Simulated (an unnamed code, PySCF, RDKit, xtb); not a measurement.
# Solving CH2FO+, step by step, part 2 of 2

Only the formula CH2FO+ is given (charge +1). Aim: find the structure of lowest free energy at 298.15 K, then its properties.

xtb, the unnamed code and PySCF; isolated molecules. Earlier steps stand in the parts before.

### 13 Frequencies after a tight-binding relaxation (GFN2-xTB)

Contents of start.xyz:

```xyz
5
c797a
C     -2.461087     0.596490    -0.027882
F     -2.812264     0.415409     1.159545
O     -2.140146    -0.348006    -0.763857
H     -2.173471    -1.253218    -0.371758
H     -2.439263     1.626617    -0.422376
```

Run with:

```console
$ xtb start.xyz --gfn 2 --ohess tight --chrg 1
```

Output, cut to the lines that bear on the results:

```text
* xtb version 6.7.1
[...]
          :  # basis functions                  14          :
[...]
          :  # electrons                        18          :
[...]
          :  Hamiltonian                  GFN2-xTB          :
[...]
          :  net charge                          1          :
          :  unpaired electrons                  0          :
[...]
   *** convergence criteria satisfied after 9 iterations ***
[...]
   *** GEOMETRY OPTIMIZATION CONVERGED AFTER 10 ITERATIONS ***
[...]
   *** convergence criteria satisfied after 3 iterations ***
[...]
         ::                     SUMMARY                     ::
         :::::::::::::::::::::::::::::::::::::::::::::::::::::
         :: total energy             -11.418224403276 Eh    ::
         :: gradient norm              0.000048630021 Eh/a0 ::
         :: HOMO-LUMO gap              5.182502296651 eV    ::
         ::.................................................::
         :: SCC energy               -11.498168003222 Eh    ::
         :: -> isotropic ES            0.162756175289 Eh    ::
         :: -> anisotropic ES         -0.004218461398 Eh    ::
         :: -> anisotropic XC         -0.002344781203 Eh    ::
         :: -> dispersion             -0.000790772659 Eh    ::
         :: repulsion energy           0.079943599945 Eh    ::
         :: add. restraining           0.000000000000 Eh    ::
         :: total charge               1.000000000000 e     ::
         :::::::::::::::::::::::::::::::::::::::::::::::::::::
[...]
         9        2.0000           -0.7953317             -21.6421 (HOMO)
        10                         -0.6048782             -16.4596 (LUMO)
[...]
     #   Z          covCN         q      C6AA      α(0)
     1   6 C        2.563     0.374    20.717     7.440
     2   9 F        0.786     0.008     9.292     3.601
     3   8 O        1.657    -0.069    15.411     5.299
     4   1 H        0.800     0.450     0.403     0.998
     5   1 H        0.923     0.237     0.930     1.508
[...]
          | TOTAL ENERGY              -11.418224403276 Eh   |
          | TOTAL ENTHALPY            -11.383491679764 Eh   |
          | TOTAL FREE ENERGY         -11.411860854133 Eh   |
          | GRADIENT NORM               0.000048633856 Eh/α |
[...]
```

### 14 Electronic excitations (TD-PBE0/def2-SVPD)

An in-house driver calls PySCF's response routines at TD-PBE0/def2-SVPD; it has no typed input.

Output:

```text
coarse grid: 4504 points
cycle   1  E = -213.5459689458  dE =  9.290e-01  |g| = 6.496e-01  |ddm| = 2.481e+00
cycle   2  E = -213.4492637385  dE =  9.671e-02  |g| = 1.005e+00  |ddm| = 1.136e+00
cycle   3  E = -213.6314148685  dE = -1.822e-01  |g| = 1.217e-01  |ddm| = 7.520e-01
cycle   4  E = -213.6336477894  dE = -2.233e-03  |g| = 5.841e-02  |ddm| = 1.125e-01
cycle   5  E = -213.6341819394  dE = -5.342e-04  |g| = 1.448e-02  |ddm| = 4.060e-02
cycle   6  E = -213.6342159039  dE = -3.396e-05  |g| = 2.261e-03  |ddm| = 1.073e-02
cycle   7  E = -213.6342169364  dE = -1.032e-06  |g| = 3.022e-04  |ddm| = 2.148e-03
final grid: 44768 points
cycle   8  E = -213.6659654928  dE = -7.146e-06  |g| = 6.178e-03  |ddm| = 1.984e-02
cycle   9  E = -213.6659526560  dE =  1.284e-05  |g| = 1.034e-02  |ddm| = 1.074e-02
cycle  10  E = -213.6659724174  dE = -1.976e-05  |g| = 6.813e-04  |ddm| = 6.741e-03
cycle  11  E = -213.6659724948  dE = -7.745e-08  |g| = 1.709e-04  |ddm| = 5.099e-04
cycle  12  E = -213.6659724991  dE = -4.333e-09  |g| = 3.398e-05  |ddm| = 1.135e-04
cycle  13  E = -213.6659724994  dE = -2.416e-10  |g| = 5.475e-06  |ddm| = 3.499e-05
converged SCF energy = -213.6659724994

Static polarisability (au): isotropic 14.964, principal 10.680 15.313 18.899

Singlet excitations
state   eV       nm        f      main configurations
  1   8.1641    151.9   0.00026   H-1->L 0.90, H-2->L 0.10
  2   8.5056    145.8   0.01080   H-2->L 0.89, H-1->L 0.10
  3   9.8150    126.3   0.17351   H->L 0.94
  4  12.4091     99.9   0.00009   H-4->L 0.86, H->L+1 0.13
  5  12.6803     97.8   0.01324   H->L+1 0.85, H-4->L 0.14
  6  12.6900     97.7   0.04080   H-3->L 0.84, H-1->L+1 0.10
  7  12.8635     96.4   0.07423   H-1->L+1 0.87, H-3->L 0.10
  8  13.5393     91.6   0.15160   H-2->L+1 0.97

Triplet excitations (Tamm-Dancoff, eV): 6.9298 7.5380 7.6747
```

The roots found:

```tsv
excited state	energy (eV)	strength
1	8.164	0.0003
2	8.506	0.0108
3	9.815	0.1735
4	12.409	0.0001
5	12.680	0.0132
6	12.690	0.0408
7	12.864	0.0742
8	13.539	0.1516
```

### 15 NMR shieldings (GIAO PBE0/pcSseg-1)

An in-house driver calls PySCF's response routines at GIAO PBE0/pcSseg-1; it has no typed input.

Output:

```text
coarse grid: 4504 points
cycle   1  E = -213.6741047782  dE =  9.438e-01  |g| = 6.763e-01  |ddm| = 1.814e+00
cycle   2  E = -213.5679085022  dE =  1.062e-01  |g| = 1.059e+00  |ddm| = 7.698e-01
cycle   3  E = -213.7608848840  dE = -1.930e-01  |g| = 1.169e-01  |ddm| = 4.782e-01
cycle   4  E = -213.7626595185  dE = -1.775e-03  |g| = 6.656e-02  |ddm| = 7.764e-02
cycle   5  E = -213.7633131528  dE = -6.536e-04  |g| = 1.296e-02  |ddm| = 3.089e-02
cycle   6  E = -213.7633367583  dE = -2.361e-05  |g| = 2.287e-03  |ddm| = 7.105e-03
cycle   7  E = -213.7633377643  dE = -1.006e-06  |g| = 3.194e-04  |ddm| = 1.435e-03
final grid: 44768 points
cycle   8  E = -213.7948932021  dE = -8.216e-06  |g| = 6.809e-03  |ddm| = 9.000e-03
cycle   9  E = -213.7948780143  dE =  1.519e-05  |g| = 1.148e-02  |ddm| = 7.815e-03
cycle  10  E = -213.7949010807  dE = -2.307e-05  |g| = 7.319e-04  |ddm| = 5.097e-03
cycle  11  E = -213.7949011652  dE = -8.451e-08  |g| = 2.026e-04  |ddm| = 3.717e-04
cycle  12  E = -213.7949011707  dE = -5.487e-09  |g| = 4.249e-05  |ddm| = 8.688e-05
cycle  13  E = -213.7949011710  dE = -3.339e-10  |g| = 6.101e-06  |ddm| = 2.771e-05
converged SCF energy = -213.7949011710

GIAO shielding tensors (ppm)
atom      isotropic    diamagn.    paramagn.     s11        s22        s33       span
  0 C       -3.631     248.838    -252.469    -70.819    -18.169     78.093    148.913
  1 F       74.940     466.629    -391.688   -181.628     83.768    322.681    504.309
  2 O       49.679     389.647    -339.967   -156.300     60.323    245.015    401.315
  3 H       20.116      26.672      -6.556     16.792     17.569     25.988      9.196
  4 H       22.357      23.649      -1.292     19.110     22.874     25.088      5.979
```

Isotropic shieldings, averaged over atoms that the bond graph makes equivalent (absolute, not shifts):

```tsv
atoms	shielding (ppm)
C1	-3.6
F2	74.9
O3	49.7
H4	20.12
H5	22.36
```

### 16 One electron fewer at the same geometry (PBE0/def2-TZVPD)

Contents of input.yaml:

```yaml
basis:
  gaussian: {orbitals: def2-TZVPD}
crystal:
  periodic: [false, false, false]
  atoms:
    - {symbol: C, position_ang: [-2.461087, 0.596490, -0.027882]}
    - {symbol: F, position_ang: [-2.812264, 0.415409, 1.159545]}
    - {symbol: O, position_ang: [-2.140146, -0.348006, -0.763857]}
    - {symbol: H, position_ang: [-2.173471, -1.253218, -0.371758]}
    - {symbol: H, position_ang: [-2.439263, 1.626617, -0.422376]}
total_charge: 2
magnetization: {spin_polarized: true, initial_magnetization: 1}
hamiltonian: {xc: {name: PBE0}}
```

Run with:

```console
$ dft run input.yaml --threads 1 --pin off --max-ram 2610MiB --events-out events.jsonl --progress --plain --runs-dir runs
```

Output:

```text
Warning: RAYON_NUM_THREADS=1 ignored (pool sized by the plan → 1); use --threads N
[... 2 set-up lines as earlier in the session ...]
  parameter a = 0.25
  parameter kappa = 0.804
  parameter beta = 0.06672455060314922
  exchange = (1 - a)*pbe_x(kappa = kappa, mu = beta*pi^2/3) + a*exact_x
  correlation = pbe_c(beta = beta)
657 factors; their error is unknown
mean field evaluation 1: about -5780.2249 eV, gradient 7.8e1 eV
mean field evaluation 2: about -5747.3066 eV, gradient 1.2e2 eV
mean field evaluation 4: about -5792.9910 eV, gradient 3.5e1 eV
mean field evaluation 8: about -5797.2403 eV, gradient 9.1e-1 eV
mean field evaluation 16: about -5797.3795 eV, gradient 1.2e0 eV
mean field evaluation 32: about -5797.6777 eV, gradient 1.4e-5 eV
mean field -5797.67766336 eV, -213.0607243213 hartree, gradient 1.4e-6 eV, S^2 0.777303; 4 other end points of the search recorded, 0 dependent functions left out
reference -5797.67768210 eV, -213.0607250100 hartree; 12, 11 occupied and 123, 124 virtual orbitals, 657 factors
Total energy: -5797.67768210 eV, -213.0607250100 hartree
```

Wall time 14 s (1 thread of Intel Xeon Platinum 8259CL at 2.50GHz (Skylake/Cascade Lake), shared host).

Difference from the parent: 23.09 eV.

### 17 One electron more at the same geometry (PBE0/def2-TZVPD)

Edit input.yaml of step 16 so:

```diff
@@ -10,4 +10,4 @@
     - {symbol: H, position_ang: [-2.439263, 1.626617, -0.422376]}
-total_charge: 2
+scf: {lower_state_search: off}
+hamiltonian: {xc: {name: PBE0}}
 magnetization: {spin_polarized: true, initial_magnetization: 1}
-hamiltonian: {xc: {name: PBE0}}
```

Run with:

```console
$ dft run input.yaml --threads 1 --pin off --max-ram 2610MiB --events-out events.jsonl --progress --plain --runs-dir runs
```

Output, cut to the lines that bear on the results:

```text
Warning: RAYON_NUM_THREADS=1 ignored (pool sized by the plan → 1); use --threads N
[... 2 set-up lines as earlier in the session ...]
[...]
657 factors; their error is unknown
[...]
mean field -5827.36045597 eV, -214.1515468299 hartree, gradient 8.0e-6 eV, S^2 0.754556; 0 other end points of the search recorded, 0 dependent functions left out
reference -5827.36048995 eV, -214.1515480788 hartree; 13, 12 occupied and 122, 123 virtual orbitals, 657 factors
Total energy: -5827.36048995 eV, -214.1515480788 hartree
Checks for a lower state left out: stability, starts, cluster_reference, orbital_swaps, neighbouring_geometries, increment
```

Run time: 2.3 s. Hardware: 1 thread of Intel Xeon Platinum 8259CL at 2.50GHz (Skylake/Cascade Lake), shared host.

Parent less the species with the added electron: 6.60 eV.

### 18 The triplet at the same geometry (PBE0/def2-TZVPD)

Contents of input.yaml:

```yaml
crystal:
  periodic: [false, false, false]
  atoms:
    - {symbol: C, position_ang: [-2.461087, 0.596490, -0.027882]}
    - {symbol: F, position_ang: [-2.812264, 0.415409, 1.159545]}
    - {symbol: O, position_ang: [-2.140146, -0.348006, -0.763857]}
    - {symbol: H, position_ang: [-2.173471, -1.253218, -0.371758]}
    - {symbol: H, position_ang: [-2.439263, 1.626617, -0.422376]}
basis:
  gaussian:
    orbitals: def2-TZVPD
total_charge: 1
magnetization:
  spin_polarized: true
  initial_magnetization: 2
hamiltonian:
  xc: {name: PBE0}
```

Run with:

```console
$ dft run input.yaml --threads 1 --pin off --max-ram 2610MiB --events-out events.jsonl --progress --plain --runs-dir runs
```

Output, cut to the lines that bear on the results:

```text
Warning: RAYON_NUM_THREADS=1 ignored (pool sized by the plan → 1); use --threads N
[... 7 set-up lines as earlier in the session ...]
657 factors; their error is unknown
mean field evaluation 1: about -5805.4219 eV, gradient 5.1e1 eV
mean field evaluation 2: about -5793.1966 eV, gradient 7.4e1 eV
mean field evaluation 4: about -5812.7080 eV, gradient 1.0e1 eV
mean field evaluation 8: about -5813.0693 eV, gradient 8.3e-1 eV
mean field evaluation 16: about -5813.0956 eV, gradient 4.9e-2 eV
mean field evaluation 32: about -5813.6801 eV, gradient 1.6e-4 eV
mean field -5813.68010271 eV, -213.6488031206 hartree, gradient 5.9e-6 eV, S^2 2.008440; 4 other end points of the search recorded, 0 dependent functions left out
reference -5813.68013058 eV, -213.6488041448 hartree; 13, 11 occupied and 122, 124 virtual orbitals, 657 factors
Total energy: -5813.68013058 eV, -213.6488041448 hartree
```

It took 12 s on 1 thread of Intel Xeon Platinum 8259CL at 2.50GHz (Skylake/Cascade Lake), shared host.

It lies 7.08 eV above the singlet.

### 19 Stability of the closed-shell solution (PBE0/def2-SVP)

Contents of calc.py:

```python
from pyscf import gto, dft

mol = gto.M(
    atom=[
    ('C', (-2.461087, 0.596490, -0.027882)),
    ('F', (-2.812264, 0.415409, 1.159545)),
    ('O', (-2.140146, -0.348006, -0.763857)),
    ('H', (-2.173471, -1.253218, -0.371758)),
    ('H', (-2.439263, 1.626617, -0.422376)),
],
    verbose=3,
    spin=0,
    charge=1,
    basis='def2-svp',
    max_memory=1860,
)

ks = dft.RKS(mol, xc='pbe0')
ks = ks.density_fit(auxbasis='def2-universal-jkfit')
ks.grids.level = 3
ks.max_cycle = 100
ks.kernel()
if not ks.converged:
    ks = ks.newton().run(ks.mo_coeff, ks.mo_occ)

etot = ks.e_tot
print('E = %.10f Eh' % etot)
mo_i, mo_e, stable_i, stable_e = ks.stability(internal=True, external=True, return_status=True)
print('stable: internal', stable_i, 'external', stable_e)
```

Run with:

```console
$ OMP_NUM_THREADS=1 python calc.py
```

Output:

```text
converged SCF energy = -213.654030470209
E = -213.6540304702 Eh
<class 'pyscf.df.df_jk.DFRKS'> wavefunction is stable in the internal stability analysis
<class 'pyscf.df.df_jk.DFRKS'> wavefunction is stable in the real -> complex stability analysis
<class 'pyscf.df.df_jk.DFRKS'> wavefunction is stable in the RHF/RKS -> UHF/UKS stability analysis
stable: internal True external True
```

### 20 What came out

This closing draws on all 2 parts.

```
                                                       quantity                                                                    value
                                         lowest structure found                                                     O[CH+]F, singlet, Cs
                                                  next finalist                               O[CH+]F, singlet, 1.1 kcal/mol higher in G
                      share at equilibrium, among the finalists                                                                   85.8 %
                                                         funnel  17 starts, 10 minima at GFN2-xTB, 7 screening runs, 3 relaxed, 3 ranked
harmonic wavenumbers, lowest and highest (PBE0-D3(BJ)/def2-SVP)                                                        625 and 3601 cm⁻¹
                            rotational constants, same geometry                                                 2.4, 0.3971, 0.3407 cm⁻¹
                                  HOMO energy (PBE0/def2-TZVPD)                                                                -19.99 eV
                                  LUMO energy (PBE0/def2-TZVPD)                                                                 -9.45 eV
                                HOMO–LUMO gap (PBE0/def2-TZVPD)                                                                 10.53 eV
                          lowest excitation (TD-PBE0/def2-SVPD)                                                      8.16 eV (f = 0.000)
                   strongest of the states computed, same level                                                      9.81 eV (f = 0.174)
            lowest triplet excitation, same level, Tamm-Dancoff                                                                  6.93 eV
                                     vertical ionisation energy                                                                 23.09 eV
                 vertical recombination energy (electron added)                                                                  6.60 eV
                                  vertical triplet less singlet                                                                 +7.08 eV
```

What this shows: The lowest structure found is `O[CH+]F`. The next finalist is drawn with the same bonds. At 1.1 kcal/mol the two aren't resolved. GFN2-xTB, HF/STO-3G, r2SCAN-D4/def2-SVP, PBE0-D3(BJ)/def2-SVP, HF/def2-TZVPP and MP2/def2-TZVPP already put its bonding pattern lowest among the structures in one piece. Lowest found is not proven lowest: the search is finite, and each finalist counts with one conformer.
